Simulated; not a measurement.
Band gap of BiOBr (P4/nmm, No. 129) at several levels of theory

No measured value is used here.

| level (code) | value (eV) |
|---|---|
| LDA | ___ |
| PBEsol+SOC | 1.75 (indirect) |
| r²SCAN+SOC | ___ |
| HSE06+SOC | 2.68 (indirect) |
| PBE0 | 3.71 |
| r²SCANh | 3.11 |
| G0W0@PBEsol+SOC | 2.90 ± 0.04 |

**Question.** What belongs in the gaps?

**Answer.** 
- LDA, value (eV): 2.04
- r²SCAN+SOC, value (eV): 2.20 (indirect)

Computed values are for a static lattice. Spin–orbit coupling is included only where a level's name says +SOC; with heavier elements it mostly lowers gaps and can invert bands.  A ± on a computed value is a rough bar: the spread of its extrapolation, a floor set from checks against published values, or a statistical error. G0W0@PBEsol+SOC: the spin–orbit shift of the gap is added from PBEsol; filled d or f shells below the valence bands can shift G0W0 gaps through exchange with them, which wasn't tested here. Values are at the measured cell. Cutoffs and k meshes differ between the levels. The program's density-functional and Hartree–Fock values are scalar-relativistic unless marked +SOC, with PAW data made under PBE.
